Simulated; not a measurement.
CHF3O (`OC(F)(F)F`), relaxed with RKS PBE0-D4/def2-TZVP from a GFN2-xTB geometry. The force threshold is 0.005 eV/Å; the program also tests the step.

Charge 0, multiplicity 1.

Start:

```xyz
6

O    -0.861    0.239   -0.609
C     0.095   -0.206    0.183
F     1.262   -0.401   -0.460
F    -0.254   -1.356    0.728
F     0.387    0.645    1.185
H    -0.629    1.079   -1.028
```

| step | energy (eV) | largest force (eV/Å) | largest move (Å) |
| --- | --- | --- | --- |
| 1 | -11245.4361 | 1.378 | 0.000 |
| 2 | -11245.4536 | 0.758 | 0.012 |
| 3 | -11245.4609 | 0.061 | 0.012 |
| 4 | -11245.4612 | 0.060 | 0.005 |
| 5 | -11245.4613 | 0.007 | 0.003 |
| 6 | -11245.4613 | 0.000 | 0.001 |

End:

```xyz
6

O    -0.873    0.230   -0.612
C     0.109   -0.206    0.190
F     1.258   -0.395   -0.473
F    -0.264   -1.354    0.723
F     0.378    0.657    1.179
H    -0.609    1.069   -1.006
```

Run time 16 s (2 threads of a server CPU on a shared host); peak host memory 0.34 GiB.
